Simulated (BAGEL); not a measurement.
# C4H9NO (dimethylacetamide): HF/6-31G(d) (density fitting with cc-pvqz-jkfit, spherical functions)

What is the energy change on altering one bond length of C4H9NO (dimethylacetamide) at HF/6-31G* (density fitting with cc-pvqz-jkfit, spherical functions)? 

Program for the calculation: BAGEL 1.2.2.

1 further run of the same task is left out (it didn't finish).

## (1) The structure to begin with

C4H9NO has 15 atoms, charge 0, and is taken as a singlet. As SMILES, `CC(=O)N(C)C`. Geometry: relaxed at PBE0-D4/def2-TZVP. This is one conformer, not always the lowest.

Bond lengths: C1–C2 1.511 Å, C2–O3 1.218 Å, C2–N4 1.363 Å, N4–C5 1.441 Å, N4–C6 1.438 Å, C1–H7 1.087 Å, C1–H8 1.092 Å, C1–H9 1.092 Å, C5–H10 1.087 Å, C5–H11 1.095 Å, C5–H12 1.095 Å, C6–H13 1.086 Å, C6–H14 1.096 Å, C6–H15 1.096 Å. Some angles: C1–C2–O3 120.6°, C1–C2–N4 117.5°, O3–C2–N4 121.9°, C2–N4–C5 119.3°, C2–N4–C6 125.2°, C5–N4–C6 115.5°, C2–C1–H7 107.2°, C2–C1–H8 111.8°, C2–C1–H9 111.8°, N4–C5–H10 108.6°.

## (2) A single-point energy at HF/6-31G(d) (density fitting with cc-pvqz-jkfit, spherical functions)

File job.json:

```json
{ "bagel": [

{
  "title": "molecule",
  "basis": "6-31gs.json",
  "df_basis": "cc-pvqz-jkfit",
  "angstrom": true,
  "geometry": [
    { "atom": "C", "xyz": [       0.037710,      -0.816600,       1.838930 ] },
    { "atom": "C", "xyz": [       0.749310,      -0.602340,       0.523060 ] },
    { "atom": "O", "xyz": [       1.855480,      -1.074700,       0.332620 ] },
    { "atom": "N", "xyz": [       0.105730,       0.133160,      -0.427340 ] },
    { "atom": "C", "xyz": [       0.747930,       0.362400,      -1.697140 ] },
    { "atom": "C", "xyz": [      -1.198020,       0.720150,      -0.277750 ] },
    { "atom": "H", "xyz": [       0.694270,      -1.415630,       2.464720 ] },
    { "atom": "H", "xyz": [      -0.908610,      -1.346310,       1.707190 ] },
    { "atom": "H", "xyz": [      -0.172530,       0.127980,       2.345820 ] },
    { "atom": "H", "xyz": [       1.720400,      -0.123270,      -1.686820 ] },
    { "atom": "H", "xyz": [       0.144230,      -0.048170,      -2.513750 ] },
    { "atom": "H", "xyz": [       0.877850,       1.435490,      -1.874130 ] },
    { "atom": "H", "xyz": [      -1.619020,       0.506000,       0.700100 ] },
    { "atom": "H", "xyz": [      -1.148400,       1.808690,      -0.397360 ] },
    { "atom": "H", "xyz": [      -1.886330,       0.333180,      -1.038140 ] }
  ]
},

{ "title": "hf" },

{ "title": "print", "file": "orbitals.molden", "orbitals": true }

]}
```

The basis set 6-31G* is read from a file made from the Basis Set Exchange's data (not shown).

Started as:

```console
$ BAGEL_NUM_THREADS=1 BAGEL job.json > job.out
```

The log of the run:

```text
* using 1 threads per process

  ===============================================================
  ===============================================================

  *** Geometry ***

  { "atom" : "C", "xyz" : [      0.071262,     -1.543150,      3.475074 ] },
  { "atom" : "C", "xyz" : [      1.415991,     -1.138258,      0.988440 ] },
  { "atom" : "O", "xyz" : [      3.506349,     -2.030889,      0.628561 ] },
  { "atom" : "N", "xyz" : [      0.199801,      0.251636,     -0.807556 ] },
  { "atom" : "C", "xyz" : [      1.413383,      0.684837,     -3.207130 ] },
  { "atom" : "C", "xyz" : [     -2.263930,      1.360886,     -0.524871 ] },
  { "atom" : "H", "xyz" : [      1.311980,     -2.675153,      4.657646 ] },
  { "atom" : "H", "xyz" : [     -1.717024,     -2.544157,      3.226122 ] },
  { "atom" : "H", "xyz" : [     -0.326034,      0.241847,      4.432957 ] },
  { "atom" : "H", "xyz" : [      3.251085,     -0.232947,     -3.187628 ] },
  { "atom" : "H", "xyz" : [      0.272555,     -0.091028,     -4.750299 ] },
  { "atom" : "H", "xyz" : [      1.658896,      2.712683,     -3.541592 ] },
  { "atom" : "H", "xyz" : [     -3.059504,      0.956201,      1.322997 ] },
  { "atom" : "H", "xyz" : [     -2.170161,      3.417929,     -0.750902 ] },
  { "atom" : "H", "xyz" : [     -3.564647,      0.629619,     -1.961800 ] },

  Number of auxiliary basis functions:     1095

  Since a DF basis is specified, we compute 2- and 3-index integrals:
    o Being stored without compression. Storage requirement is 0.091 GB

  Number of basis functions:      102
  Number of electrons      :       48

    * METHOD: MOLECULE                             4.12

  *** RHF ***

  === Nuclear Repulsion ===
   251.9754182574

      * DIIS with orbital gradients will be used.

  === RHF iteration (6-31gs.json) ===
      0       -285.76846669          0.01713358           0.63
      1       -285.94897653          0.01056700           0.60
      2       -286.02289461          0.00218190           0.59
      3       -286.02686674          0.00085079           0.63
      4       -286.02743735          0.00016681           0.58
      5       -286.02750050          0.00009866           0.60
      6       -286.02751687          0.00004370           0.59
      7       -286.02752269          0.00001167           0.61
      8       -286.02752287          0.00000554           0.61
      9       -286.02752289          0.00000204           0.63
     10       -286.02752290          0.00000066           0.59
     11       -286.02752290          0.00000019           0.58
     12       -286.02752290          0.00000008           0.58
     13       -286.02752290          0.00000003           0.60
     14       -286.02752290          0.00000001           0.58
     15       -286.02752290          0.00000001           0.59
    * SCF iteration converged.

    * Permanent dipole moment:
           (    1.402037,    -0.705926,     0.006820) a.u.

    * METHOD: HF                                  11.00

    * METHOD: PRINT                                0.07

  ===============================================================
```

It took 16 s on 1 thread of AMD EPYC, shared host; peak memory 0.3 GiB.

## (3) The distorted shape, same level

File input.json:

```json
{ "bagel" : [

{
  "title" : "molecule",
  "basis" : "6-31gs.json",
  "df_basis" : "cc-pvqz-jkfit",
  "angstrom" : true,
  "geometry" : [
    { "atom" : "C", "xyz" : [    0.552561,   -1.404985,    2.599231 ] },
    { "atom" : "C", "xyz" : [    1.264161,   -1.190725,    1.283361 ] },
    { "atom" : "O", "xyz" : [    2.370331,   -1.663085,    1.092921 ] },
    { "atom" : "N", "xyz" : [    0.105730,    0.133160,   -0.427340 ] },
    { "atom" : "C", "xyz" : [    0.747930,    0.362400,   -1.697140 ] },
    { "atom" : "C", "xyz" : [   -1.198020,    0.720150,   -0.277750 ] },
    { "atom" : "H", "xyz" : [    1.209121,   -2.004015,    3.225021 ] },
    { "atom" : "H", "xyz" : [   -0.393759,   -1.934695,    2.467491 ] },
    { "atom" : "H", "xyz" : [    0.342321,   -0.460405,    3.106121 ] },
    { "atom" : "H", "xyz" : [    1.720400,   -0.123270,   -1.686820 ] },
    { "atom" : "H", "xyz" : [    0.144230,   -0.048170,   -2.513750 ] },
    { "atom" : "H", "xyz" : [    0.877850,    1.435490,   -1.874130 ] },
    { "atom" : "H", "xyz" : [   -1.619020,    0.506000,    0.700100 ] },
    { "atom" : "H", "xyz" : [   -1.148400,    1.808690,   -0.397360 ] },
    { "atom" : "H", "xyz" : [   -1.886330,    0.333180,   -1.038140 ] }
  ]
},
{ "title" : "hf" },
{ "title" : "print", "file" : "orbitals.molden", "orbitals" : true }

]}
```

The basis set 6-31G* is read from a file made from the Basis Set Exchange's data (not shown).

Started as:

```console
$ BAGEL_NUM_THREADS=1 BAGEL input.json > input.out
```

The log of the run:

```text
* using 1 threads per process

  ===============================================================
  ===============================================================

  *** Geometry ***

  { "atom" : "C", "xyz" : [      1.044189,     -2.655037,      4.911835 ] },
  { "atom" : "C", "xyz" : [      2.388918,     -2.250144,      2.425201 ] },
  { "atom" : "O", "xyz" : [      4.479276,     -3.142775,      2.065321 ] },
  { "atom" : "N", "xyz" : [      0.199801,      0.251636,     -0.807556 ] },
  { "atom" : "C", "xyz" : [      1.413383,      0.684837,     -3.207130 ] },
  { "atom" : "C", "xyz" : [     -2.263930,      1.360886,     -0.524871 ] },
  { "atom" : "H", "xyz" : [      2.284908,     -3.787040,      6.094406 ] },
  { "atom" : "H", "xyz" : [     -0.744097,     -3.656044,      4.662882 ] },
  { "atom" : "H", "xyz" : [      0.646893,     -0.870039,      5.869718 ] },
  { "atom" : "H", "xyz" : [      3.251085,     -0.232947,     -3.187628 ] },
  { "atom" : "H", "xyz" : [      0.272555,     -0.091028,     -4.750299 ] },
  { "atom" : "H", "xyz" : [      1.658896,      2.712683,     -3.541592 ] },
  { "atom" : "H", "xyz" : [     -3.059504,      0.956201,      1.322997 ] },
  { "atom" : "H", "xyz" : [     -2.170161,      3.417929,     -0.750902 ] },
  { "atom" : "H", "xyz" : [     -3.564647,      0.629619,     -1.961800 ] },

  Number of auxiliary basis functions:     1095

  Since a DF basis is specified, we compute 2- and 3-index integrals:
    o Being stored without compression. Storage requirement is 0.091 GB

  Number of basis functions:      102
  Number of electrons      :       48

    * METHOD: MOLECULE                             4.16

  *** RHF ***

  === Nuclear Repulsion ===
   220.0213068063

      * DIIS with orbital gradients will be used.

  === RHF iteration (6-31gs.json) ===
      0       -285.40754072          0.02168227           0.59
      1       -285.41722512          0.02358494           0.58
      2       -285.79858080          0.00303684           0.58
      3       -285.80694957          0.00201476           0.61
      4       -285.81068509          0.00052681           0.58
      5       -285.81133154          0.00029693           0.62
      6       -285.81164015          0.00016721           0.63
      7       -285.81176071          0.00005639           0.62
      8       -285.81176650          0.00003173           0.61
      9       -285.81176736          0.00001215           0.60
     10       -285.81176767          0.00000467           0.60
     11       -285.81176771          0.00000238           0.60
     12       -285.81176772          0.00000106           0.59
     13       -285.81176772          0.00000045           0.59
     14       -285.81176773          0.00000017           0.67
     15       -285.81176773          0.00000012           0.60
     16       -285.81176773          0.00000006           0.59
     17       -285.81176773          0.00000003           0.60
     18       -285.81176773          0.00000002           0.61
     19       -285.81176773          0.00000001           0.60
    * SCF iteration converged.

    * Permanent dipole moment:
           (    0.473269,     0.366762,    -1.392025) a.u.

    * METHOD: HF                                  13.50

    * METHOD: PRINT                                0.07

  ===============================================================
```

It took 18 s on 1 thread of AMD EPYC, shared host; peak memory 0.3 GiB.

## (4) What came out

At HF/6-31G* (density fitting with cc-pvqz-jkfit, spherical functions):

```
                                                         quantity          value
                                        first shape: total energy  -286.02752 Eh
                                       first shape: dipole moment         3.99 D
                                         first shape: HOMO energy       -9.92 eV
                                         first shape: LUMO energy        5.47 eV
                                       first shape: HOMO–LUMO gap       15.39 eV
                                    distorted shape: total energy  -285.81177 Eh
                                   distorted shape: dipole moment         3.85 D
                                     distorted shape: HOMO energy       -8.01 eV
                                     distorted shape: LUMO energy        0.97 eV
                                   distorted shape: HOMO–LUMO gap        8.98 eV
energy change with the C2–N4 bond stretched from 1.363 to 2.454 Å       5.871 eV
```

One bond (distorted shape) is far stretched, which a spin-restricted single reference describes badly; a broken-symmetry solution may lie lower. With the C2–N4 bond stretched from 1.363 to 2.454 Å the energy rises by 5.87 eV (135 kcal/mol). The first shape isn't relaxed at this level, so the change isn't measured from a minimum. A restricted reference can't describe the breaking bond well at this length.
